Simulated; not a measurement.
The input, for the program:

```yaml
crystal:
  periodic: [false, false, false]
  atoms:
    - {symbol: Be, position_ang: [0.000000, 0.000000, 1.938505]}
    - {symbol: Be, position_ang: [0.000000, 0.000000, -5.225495]}
    - {symbol: H, position_ang: [0.000000, 0.000000, 3.286991]}
basis:
  gaussian: {orbitals: cc-pVDZ}
magnetization: {spin_polarized: true, initial_magnetization: 1}
correlation: {method: ccsdt_q, electrons: outside_noble_gas}
```

```sh
$ dft run in.yaml --threads 1 --pin off --events-out ev --progress --plain --max-ram 2393MiB
```

Log:

```
541 factors; integrals over basis functions are off by at most 1.9e-7 eV
mean field evaluation 1: about -807.9375 eV, gradient 5.4e0 eV
mean field evaluation 2: about -807.9617 eV, gradient 5.5e0 eV
mean field evaluation 4: about -808.7544 eV, gradient 8.5e-1 eV
mean field evaluation 8: about -808.7808 eV, gradient 1.9e-2 eV
mean field evaluation 16: about -808.7808 eV, gradient 2.4e-4 eV
mean field evaluation 32: about -808.7717 eV, gradient 4.4e-1 eV
mean field evaluation 64: about -808.7884 eV, gradient 4.2e-9 eV
mean field evaluation 96: about -808.7841 eV, gradient 3.6e-1 eV
mean field evaluation 128: about -808.7884 eV, gradient 5.8e-3 eV
mean field evaluation 160: about -807.9375 eV, gradient 5.4e0 eV
...
cycle   6  -2.25790928 eV  change   -5.5e-3 eV  update   8.0e-4
cycle   7  -2.25718086 eV  change    7.3e-4 eV  update   3.3e-4
cycle   8  -2.25720207 eV  change   -2.1e-5 eV  update   1.5e-4
cycle   9  -2.25728400 eV  change   -8.2e-5 eV  update   5.4e-5
cycle  10  -2.25727066 eV  change    1.3e-5 eV  update   2.3e-5
cycle  11  -2.25726679 eV  change    3.9e-6 eV  update   8.4e-6
cycle  12  -2.25726380 eV  change    3.0e-6 eV  update   4.1e-6
cycle  13  -2.25726249 eV  change    1.3e-6 eV  update   1.5e-6
cycle  14  -2.25726260 eV  change   -1.1e-7 eV  update   6.7e-7
cycle  15  -2.25726263 eV  change   -3.3e-8 eV  update   3.3e-7
perturbative correction -0.00000339 eV, -0.0000001247 hartree
Total energy: -811.04528307 eV, -29.8053644064 hartree
```

For the same geometry and basis full CI lies 0.1 meV lower.

Ran on 1 thread of Intel Xeon, shared host: 23 s wall, 0.13 GiB peak host memory.
